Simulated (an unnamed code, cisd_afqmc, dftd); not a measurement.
Species: HOCl, charge 0, singlet. HOCl (SMILES ClO).
B3LYP-D3(BJ)/def2-TZVP minimum from the unnamed code:
```xyz
3

O      0.0220     1.1044    -0.0012
H     -0.9233     1.3146     0.0160
Cl     0.0439    -0.5970    -0.0004
```

Quantity: enthalpy of formation at 298 K (by atomisation, with harmonic B3LYP-D3(BJ) thermal terms and the atoms' measured values of the G2/97 table; no spin-orbit terms), in kcal/mol. Open shells are spin-unrestricted; no spin-orbit coupling. Cores are frozen in correlated methods. Rows without X2C or -DK are non-relativistic. AFQMC/CISD: phaseless, guided by CISD from CCSD amplitudes; bars are statistical, one sigma. Outlying blocks are dropped, and bars are widened where a walk drifts. Over all cases where full CI ran beside it in this data, AFQMC minus full CI had a median of +0.1 mEh and passed +0.4 mEh in a tenth of the cases. CBS(X,Y): correlation extrapolated as X^-3, Hartree-Fock from the larger set (Q,5: extrapolated as (X+1)exp(-9√X)). A bracket is a step between two methods taken in the basis named. Functionals run without relativity, which enters their misses. Double hybrids freeze cores in their MP2 part. '+ core + X2C': CCSD(T) terms for core correlation (cc-pwCVTZ, 1s frozen past Ne) and scalar relativity (cc-pVTZ-DK). Where a partner has so few electrons that a lower coupled-cluster level is exact, that level stands in.

Measured: -18.4 kcal/mol, -76.8 kJ/mol (Active Thermochemical Tables 1.112 (ions: stationary electron), as tabulated in the package chemicals); atomic spin-orbit terms, which the calculations lack, would raise the computed values.

```tsv
level	program	enthalpy of formation at 298 K (kcal/mol)	error against that value
PBE-D4/def2-TZVPD	unnamed code + dftd4	-28.3	-9.9
wB97X-V/def2-TZVPD	unnamed code	-17.2	1.2
B2GP-PLYP-D4/def2-TZVPD	unnamed code + dftd4	-11.9	6.5
CCSD(T)/CBS(cc-pV(T+d)Z,cc-pV(Q+d)Z)	unnamed code	-18.8	-0.4
CCSDT(Q)/cc-pV(D+d)Z	unnamed code	6.2	24.6
AFQMC/CISD/cc-pV(D+d)Z	cisd_afqmc	6.0 ± 0.2	24.4
AFQMC/CISD/cc-pV(T+d)Z	cisd_afqmc	-10.9 ± 0.2	7.5
CCSD(T)/CBS(cc-pV(Q+d)Z,cc-pV(5+d)Z) + [AFQMC/CISD - CCSD(T)]/cc-pV(T+d)Z + core + X2C	unnamed code + cisd_afqmc	-19.9 ± 0.2	-1.5
CCSD(T)/CBS(cc-pV(Q+d)Z,cc-pV(5+d)Z) + [CCSDT(Q) - CCSD(T)]/cc-pV(T+d)Z + [CCSDTQ - CCSDT(Q)]/cc-pV(D+d)Z + core + X2C	unnamed code	-19.6	-1.2
```
